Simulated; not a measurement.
Species: fluorine atom, F, net charge 0, doublet state.

Parts of the frozen-core correlation energy in def2-SVP (unnamed code hartree). Frozen orbitals: 1; correlated occupied orbitals by spin: 4 and 3; virtual: 9 and 10. Open shells are spin-unrestricted. Spin-orbit coupling is left out. No relativistic terms.

```
term                           value
-------------------------  ---------
reference (HF)             -99.28405
MP2 opposite-spin                ___
MP2 same-spin                    ___
CCSD correlation            -0.14975
(T)                              ___
CCSDT minus CCSD(T)         -0.00010
CCSDT(Q) minus CCSD(T)      -0.00019
T1 diagnostic                  0.003
largest doubles amplitude      0.047
<S^2> of the reference         0.752
```

**Question.** What belongs in the gaps?

**Answer.** 
- MP2 opposite-spin, value: -0.10296
- MP2 same-spin, value: -0.03542
- (T), value: -0.00092
